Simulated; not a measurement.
Reaction (substitution at a C–F bond): `N/C(F)=C\O` + NH₃ → `NC(N)=CO` + H–F

Computed with an electronic-structure code on PBE0-D4/def2-TZVP structures; ΔE is electronic, products minus reactants. CCSD(T)/CBS adds triple-zeta CCSD(T) − MP2 to the extrapolated MP2 energy (def2 sets, frozen cores). This one scheme is used for every species. DFT in def2-TZVPP. B3LYP here is the variant with VWN-RPA as its local correlation; programs differ in this. One conformer a species, not always the lowest.

| level | ΔE (kJ/mol) | difference from CCSD(T)/CBS |
| --- | --- | --- |
| PBE-D4 | -2.2 | 11.2 |
| r2SCAN-D4 | -0.3 | 13.1 |
| PBE0-D4 | -7.1 | 6.3 |
| B3LYP-D4 | -3.1 | 10.3 |
| ωB97X-V | -1.0 | 12.4 |
| ωB97M-V | -2.1 | 11.3 |
| B2PLYP | -3.5 | 9.9 |
| B3LYP | 2.6 | 16.0 |
| MP2/def2-TZVPP | -17.6 | -4.2 |
| CCSD/def2-TZVPP | -7.7 | 5.7 |
| CCSD(T)/def2-TZVPP | -8.0 | 5.4 |
| HF/def2-QZVPP | 0.0 | 13.4 |
| SCS-MP2/def2-QZVPP | -14.6 | -1.2 |
| HF/CBS(def2) | -0.2 | 13.2 |
| MP2/CBS(def2) | -23.0 | -9.6 |
| CCSD/CBS(def2) | -13.1 | 0.3 |
| CCSD(T)/CBS | -13.4 | 0 |

Largest T1 diagnostic among the species: 0.012.

In def2-TZVPP, CCSD(T) changes the Hartree–Fock value by −9.2 kJ/mol (the triples alone add −0.3 kJ/mol) and MP2 changes it by −18.8 kJ/mol. The D4 term adds −5.7 kJ/mol with B3LYP and −3.1 kJ/mol with PBE0; it sums over pairs of atoms, weighted by their polarisabilities, and B3LYP, whose exchange is more repulsive, gets the larger term. From PBE to PBE0 (25 % exact exchange), in def2-TZVPP and without D4, ΔE moves by −5.4 kJ/mol.

CCSD(T)/CBS has its own doubt, a few kJ/mol and more with outer-core shells, so smaller differences from it don't rank the levels.

Wall-clock times of runs on species here (2 to 11 atoms): PBE0-D4/def2-TZVPP single point (4 runs), 0.15 to 3.2 s each on 2 to 4 threads; r2SCAN-D4/def2-TZVPP single point (4 runs), 0.5 to 6 s each on 2 to 4 threads; CCSD(T)/def2-QZVPP single point (2 runs), 0.75 to 10 s each on 2 threads; CCSD(T)/def2-TZVPP single point (4 runs), 0.25 s to 2.5 min each on 2 to 4 threads. They ran on various AMD EPYC and Arm Neoverse processors (where recorded). Some hosts were shared, so the times are rough. The program was a development build.
